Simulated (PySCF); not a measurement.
Species: 2-fluoro-1-methylenecyclopropane, C4H5F.
Numbering: `[CH2:1]=[C:2]1[CH2:3][C@@H:4]1[F:5]`

Geometry (GFN2-xTB, Å), atoms numbered from 1 in this order:
```xyz
10
C4H5F angstrom
C      1.5895   -0.4882    0.3017
C      0.3672   -0.1173    0.0219
C     -0.5496    0.8519   -0.5930
C     -1.0720   -0.3480    0.1635
F     -1.6670   -0.1356    1.3782
H      1.7928   -1.3652    0.8941
H      2.4413    0.0714   -0.0494
H     -0.6454    1.8194   -0.1202
H     -0.6725    0.8739   -1.6663
H     -1.5755   -1.1576   -0.3529
```

NICS = −σ at a ghost point: NICS(0) at the centroid of the ring atoms, NICS(1) 1 Å to either side along the normal of their mean plane, zz for the tensor component along that normal. Level: GIAO PBE0/pcSseg-1 (PySCF, non-relativistic, gas phase) on the GFN2-xTB geometry, one conformer.

Ring bond lengths (Å), with Mayer bond orders in brackets: C2–C3 1.469 (0.92), C3–C4 1.512 (0.97), C4–C2 1.464 (0.90).

Question: What do the NICS probes read (ppm)?

Answer: 
```
    ring                                            type  NICS(0)  NICS(1), two faces  NICS(1)zz, two faces  rms pucker (Å)  centre to ring atoms, mean (Å)
C2–C3–C4  3-membered carbocycle; formal bonds all single    -25.3         -9.2 / -5.9         -20.6 / -12.8            0.00                            0.86
```

Question: What do they say, and how far can they be read as aromaticity?

Answer: 
- C2–C3–C4: mean NICS(1)zz -16.7 ppm, shielded. C3, C4 have four or more neighbours, and the NICS criterion for π rings isn't applied. The two faces differ by 7.8 ppm, so no symmetry operation interchanges them. NICS(0) lies 18 ppm below the mean NICS(1).

Question: At the first NICS(1) probe listed for ring C2–C3–C4, 1 Å off the ring, what do the in-plane components average?

Answer: The isotropic value is a third of the trace: (3 × -9.2 − (-20.6))/2 = -3.5 ppm.

Question: How shielded are the nuclei of the rings and their hydrogens (means over atoms taken as equivalent)?

Answer: 
```tsv
atoms	environment	σ isotropic (ppm)
C2	fully substituted alkene carbon	47.8
C3	allylic carbon	172.3
C4	sp3 C–F carbon	116.5
H8	methylene hydrogen	30.13
H9	methylene hydrogen	30.36
H10	methine hydrogen	26.75
```

Hardware: Arm Neoverse N1, one thread, on a shared host. Cost: 16 s (with the writing of density and orbital grids), 0.50 GiB resident at most. This is the whole shielding run at PBE0/pcSseg-1, SCF included.
